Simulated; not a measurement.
**One shape, several levels: singlet AlO+**

Wanted: a comparison of 6 runs (B3LYP/3-21G, SVWN5/3-21G, r2SCAN/6-31G, wB97M-V/3-21G, wB97M-V/6-31G, BCCD(T)/6-31G) of singlet AlO+. 

The calculation is run with an electronic-structure code.

74 further runs of the same task are left out: 3 that didn't finish, 71 set aside as unsound or not needed.

## Step 1: Starting point

AlO+ has 2 atoms, charge +1, and is taken as a singlet. As SMILES of the parent species, `[O]=[Al]`. The shape comes from GFN2-xTB, which is rough for such elements, and wasn't checked as a minimum. That shape belongs to the parent species and isn't relaxed for this state.

Bond lengths: O1–Al2 1.570 Å.

## Step 2: The energy at B3LYP/3-21G (run 1)

Contents of input.yaml:

```yaml
crystal:
  periodic: [false, false, false]
  atoms:
    - {symbol: O, position_ang: [0.000000, 0.000000, 0.000000]}
    - {symbol: Al, position_ang: [0.000000, 0.000000, 1.570050]}
basis:
  gaussian:
    orbitals: 3-21G.json
total_charge: 1
hamiltonian:
  xc: {name: B3LYP}
accuracy: high
```

The basis set 3-21G is read from a file made from the Basis Set Exchange's data (not shown).

Launch:

```sh
$ dft run input.yaml --threads 1 --pin off --max-ram 2610MiB --events-out events.jsonl --progress --plain --runs-dir runs
```

Standard output:

```text
Warning: RAYON_NUM_THREADS=1 ignored (pool sized by the plan → 1); use --threads N
Functional definition: B3LYP
  name "B3LYP"
  parameter a0 = 0.2
  parameter ax = 0.72
  parameter ac = 0.81
  exchange = (1 - a0 - ax)*slater_x + ax*b88_x + a0*exact_x
  correlation = (1 - ac)*vwn_rpa_c + ac*lyp_c
411 factors; integrals over basis functions are off by at most 4.9e-9 eV
mean field evaluation 1: about -8553.6917 eV, gradient 1.2e2 eV
mean field evaluation 2: about -8351.6064 eV, gradient 1.9e2 eV
mean field evaluation 4: about -8574.6942 eV, gradient 6.6e1 eV
mean field evaluation 8: about -8584.9539 eV, gradient 6.8e-1 eV
mean field evaluation 16: about -8584.9552 eV, gradient 1.9e-5 eV
mean field -8584.95520339 eV, -315.4912846329 hartree, gradient 2.0e-8 eV, S^2 0.000000; 0 other end points of the search recorded, 0 dependent functions left out
reference -8584.95522950 eV, -315.4912855925 hartree; 10, 10 occupied and 12, 12 virtual orbitals, 411 factors
Total energy: -8584.95522950 eV, -315.4912855925 hartree
```

It took 0.28 s on 1 thread of AMD EPYC 9R45 (Zen 5), shared host.

## Step 3: A single-point energy at SVWN5/3-21G (run 2)

Contents of run.yaml:

```yaml
crystal:
  periodic: [false, false, false]
  atoms:
    - {symbol: O, position_ang: [0.000000, 0.000000, 0.000000]}
    - {symbol: Al, position_ang: [0.000000, 0.000000, 1.570050]}
basis:
  gaussian:
    orbitals: 3-21G.json
total_charge: 1
hamiltonian:
  xc: {name: SVWN5}
accuracy: high
```

The basis set 3-21G is read from a file made from the Basis Set Exchange's data (not shown).

Launch:

```sh
$ dft run run.yaml --threads 1 --pin off --max-ram 2610MiB --events-out events.jsonl --progress --plain --runs-dir runs
```

Standard output:

```text
Warning: RAYON_NUM_THREADS=1 ignored (pool sized by the plan → 1); use --threads N
Functional definition: SVWN5
  name "SVWN5"
  exchange = slater_x
  correlation = vwn5_c
411 factors; integrals over basis functions are off by at most 4.9e-9 eV
mean field evaluation 1: about -8506.6853 eV, gradient 1.3e2 eV
mean field evaluation 2: about -8282.6411 eV, gradient 2.0e2 eV
mean field evaluation 4: about -8516.1984 eV, gradient 1.0e2 eV
mean field evaluation 8: about -8527.7854 eV, gradient 7.7e1 eV
mean field evaluation 16: about -8541.7889 eV, gradient 1.0e-6 eV
mean field evaluation 32: about -8528.9152 eV, gradient 4.1e1 eV
mean field -8541.78892960 eV, -313.9049533303 hartree, gradient 1.1e-8 eV, S^2 0.000000; 3 other end points of the search recorded, 0 dependent functions left out
reference -8541.78893213 eV, -313.9049534234 hartree; 10, 10 occupied and 12, 12 virtual orbitals, 411 factors
Total energy: -8541.78893213 eV, -313.9049534234 hartree
```

Run time: 0.26 s. Hardware: 1 thread of AMD EPYC 9R45 (Zen 5), shared host.

Run 3 isn't shown in full; the table further down has it.

## Step 4: The energy at wB97M-V/3-21G (run 4)

Contents of molecule.yaml:

```yaml
crystal:
  periodic: [false, false, false]
  atoms:
    - symbol: O
      position_ang: [0.000000, 0.000000, 0.000000]
    - symbol: Al
      position_ang: [0.000000, 0.000000, 1.570050]
basis:
  gaussian:
    orbitals: 3-21G.json
total_charge: 1
hamiltonian:
  xc: {name: wB97M-V}
accuracy: high
```

The basis set 3-21G is read from a file made from the Basis Set Exchange's data (not shown).

Launch:

```sh
$ dft run molecule.yaml --threads 1 --pin off --max-ram 2610MiB --events-out events.jsonl --progress --plain --runs-dir runs
```

Standard output:

```text
Warning: RAYON_NUM_THREADS=1 ignored (pool sized by the plan → 1); use --threads N
Functional definition: wB97M-V
  name "wB97M-V"
  parameter omega = 0.3/bohr
  parameter cx = 0.15
  parameter cx01 = 1.007
  parameter cx10 = 0.259
  parameter css00 = 0.443
  parameter css04 = -1.437
  parameter css10 = -4.535
  parameter css20 = -3.390
  parameter css43 = 4.278
  parameter cos00 = 1.000
  parameter cos10 = 1.358
  parameter cos20 = 2.924
  parameter cos21 = -8.812
  parameter cos60 = -1.390
  parameter cos61 = 9.142
  parameter b = 6.0
  parameter c = 0.01
  gx(w, u) = 1 - cx + cx01*u + cx10*w
  gss(w, u) = css00 + css04*u^4 + css10*w + css20*w^2 + css43*w^4*u^3
  gos(w, u) = cos00 + cos10*w + (cos20 + cos21*u)*w^2 + (cos60 + cos61*u)*w^6
  exchange = spin_sum(e_x_unif_sr(omega)*gx(b97_w, b97_u_x)) + cx*exact_x_sr(omega) + exact_x_lr(omega)
  correlation = spin_sum(e_c_pw_mod_same_spin*gss(b97_w, b97_u_same))
      + integral(e_c_pw_mod_opposite_spin*gos(b97_w_opposite, b97_u_opposite)) + vv10(b, c)
411 factors; integrals over basis functions are off by at most 4.9e-9 eV
144 factors; integrals over basis functions are off by at most 1.7e-9 eV
mean field evaluation 1: about -8558.1157 eV, gradient 1.1e2 eV
mean field evaluation 2: about -8396.3643 eV, gradient 1.9e2 eV
mean field evaluation 4: about -8582.9950 eV, gradient 1.4e1 eV
mean field evaluation 8: about -8583.7174 eV, gradient 9.2e-1 eV
mean field evaluation 16: about -8583.7218 eV, gradient 1.9e-4 eV
mean field -8583.72182033 eV, -315.4459586416 hartree, gradient 9.4e-9 eV, S^2 0.000000; 0 other end points of the search recorded, 0 dependent functions left out
reference -8583.72182377 eV, -315.4459587679 hartree; 10, 10 occupied and 12, 12 virtual orbitals, 411 factors
Total energy: -8583.72182377 eV, -315.4459587679 hartree
```

Wall time 2.7 s (1 thread of AMD EPYC 9R45 (Zen 5), shared host); peak memory 0.22 GiB.

Run 5 isn't shown in full; the table further down has it.

## Step 5: A single-point energy at BCCD(T)/6-31G (run 6)

Contents of job.yaml:

```yaml
crystal:
  periodic: [false, false, false]
  atoms:
    - {symbol: O, position_ang: [0.000000, 0.000000, 0.000000]}
    - {symbol: Al, position_ang: [0.000000, 0.000000, 1.570050]}
basis:
  gaussian:
    orbitals: 6-31G
scf:
  omitted_lower_state_checks: [cluster_reference, increment]
total_charge: 1
correlation:
  method: bccd_t
  frozen_orbitals: {Al: 5, O: 1}
accuracy: high
```

Launch:

```sh
$ dft run job.yaml --threads 1 --pin off --max-ram 2610MiB --events-out events.jsonl --progress --plain --runs-dir runs
```

Standard output:

```text
Warning: RAYON_NUM_THREADS=1 ignored (pool sized by the plan → 1); use --threads N
[... 14 lines left out ...]
6 core orbitals not correlated: weight in the atoms' cores, before any rotation towards them, 1.000 or more for the frozen orbitals, at most 0.000 for the correlated occupied ones
[... 32 lines left out ...]
WARN: these amplitudes may be one of several solutions (largest doubles amplitude 0.26, level shift 1.11 eV)
Total energy: -8612.40614310 eV, -316.5000880603 hartree
Checks for a lower state left out: cluster_reference, increment
```

It took 0.2 s on 1 thread of AMD EPYC 9R45 (Zen 5), shared host.

## Step 6: All runs side by side

| run | level | frozen core orbitals | energy (Eh) | wall time |
| --- | --- | --- | --- | --- |
| 1 | B3LYP/3-21G | – | -315.491286 | 0.28 s |
| 2 | SVWN5/3-21G | – | -313.904953 | 0.26 s |
| 3 | r2SCAN/6-31G | – | -317.106732 | 1 s |
| 4 | wB97M-V/3-21G | – | -315.445959 | 2.7 s |
| 5 | wB97M-V/6-31G | – | -317.135025 | 3.3 s |
| 6 | BCCD(T)/6-31G | 6 | -316.500088 | 0.2 s |

## Step 7: Outcome

| quantity | value |
| --- | --- |
| run 6: total energy | -316.50009 Eh |
| run 6: correlation energy (6 core orbitals frozen) | -213.4 mEh |
| run 6: (T) correction | -18.92 mEh |

In words: Totals of different functionals can't be ranked against each other. In run 6 the log says that unrestricted orbitals would lower the reference, so the values rest on an unstable closed-shell determinant (other closed-shell runs at this shape may share the fault). All runs together took 7.8 s, the longest 3.3 s.
